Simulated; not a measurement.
System: GeSe (Pnma, No. 62). Method: r²SCAN (plane waves, PAW).

Settings: plane-wave cutoff 560 eV, 4×10×8 k mesh (along the axes of the cell as run), Fermi–Dirac smearing 0.01 eV, scalar-relativistic PAW data made under PBE.

Cell (relaxed at this level):

GeSe has the orthorhombic space group Pnma (No. 62), Pearson symbol oP8. Cell: a = 11.190 Å, b = 3.787 Å, c = 4.676 Å, α = β = γ = 90.00°. Ge on 4c sees 3 Se at 2.558 Å (trigonal pyramidal). Se on 4c is coordinated by 3 Ge at 2.558 Å (trigonal pyramidal). (Neighbours: up to the widest gap in distance over summed covalent radii, below 1.35, at either atom.)

Q: Predict the band gap.

A: 
* **band gap**: 1.12 eV (on the SCF k mesh)

Note: the volume lies 8 % above that of the published cell; the cell has widely spaced layers and the level no dispersion term, so their spacing and the moduli can rest on weak binding.

Spin–orbit coupling is not included.

The program is a quantum-chemistry and plane-wave code.
